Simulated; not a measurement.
A run for the program: FCI/cc-pVDZ on CH, 2S+1 = 2, a point of a bond scan (R = 1.011 Å).

Input:
```yaml
crystal:
  periodic: [false, false, false]
  atoms:
    - {symbol: C, position_ang: [-0.00000000, -0.00000000, -0.16050996]}
    - {symbol: H, position_ang: [0.00000000, 0.00000000, 0.85070279]}
basis:
  gaussian:
    orbitals: cc-pVDZ
magnetization: {spin_polarized: false, initial_magnetization: 1}
correlation: {method: fci, electrons: outside_noble_gas}
```

Question: What total energy does the run end on?

Answer: -38.3692 hartree.
